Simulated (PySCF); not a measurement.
**Highest orbital energy against ionisation energy along the halogens**

Calculated with PySCF 2.14, no spin-orbit coupling. Each cell gives −ε(HOMO) / ΔSCF in eV; NIST values include spin-orbit coupling, (s) semi-empirical, (t) theoretical.

```json
{"species": "F (aug-cc-pCVTZ-DK with one added diffuse shell each of s, p, d, f type, spin-free X2C)", "UHF": "18.499 / 15.654", "LDA": "10.369 / 17.960", "PBE": "10.302 / 17.656", "PBE0": "12.564 / 17.446", "r2SCAN": "10.795 / 17.548", "NIST (lowest levels)": "17.423"}
{"species": "Cl (aug-cc-pCVTZ-DK with one added diffuse shell each of s, p, d, f type, spin-free X2C)", "UHF": "13.073 / 11.751", "LDA": "8.199 / 13.190", "PBE": "8.122 / 12.962", "PBE0": "9.591 / 12.943", "r2SCAN": "8.452 / 12.990", "NIST (lowest levels)": "12.968"}
{"species": "I (aug-cc-pwCVTZ-DK3 with one added diffuse shell each of s, p, d, f type, spin-free X2C)", "UHF": "10.424 / 9.542", "LDA": "6.885 / 10.806", "PBE": "6.734 / 10.515", "PBE0": "7.883 / 10.536", "r2SCAN": "7.009 / 10.537", "NIST (lowest levels)": "10.451"}
{"species": "At (aug-cc-pwCVTZ-DK3 with one added diffuse shell each of s, d, f type, spin-free X2C)", "UHF": "9.790 / 8.980", "LDA": "6.539 / 10.272", "PBE": "6.358 / 9.956", "PBE0": "7.435 / 9.968", "r2SCAN": "6.605 / 9.927", "NIST (lowest levels)": "9.318"}
```

Task: How far is −ε(HOMO) from ΔSCF on average for each method, and why?

Result: UHF 1.46 eV; LDA -5.06 eV; PBE -4.89 eV; PBE0 -3.36 eV; r2SCAN -4.54 eV. Hartree-Fock orbital energies lack relaxation and so exceed the ΔSCF value; semilocal functionals have convex E(N) from self-interaction, so their HOMO lies far too high; exact exchange moves hybrids part of the way back.

Time and hardware: 5 of the runs behind this (PySCF) needed 2 to 8.2 s of wall time each (median 5.5 s), on one thread of Intel Xeon 6975P-C. The hosts were shared with other jobs, which can slow a run. Work shared with other runs, such as the integrals, isn't counted.
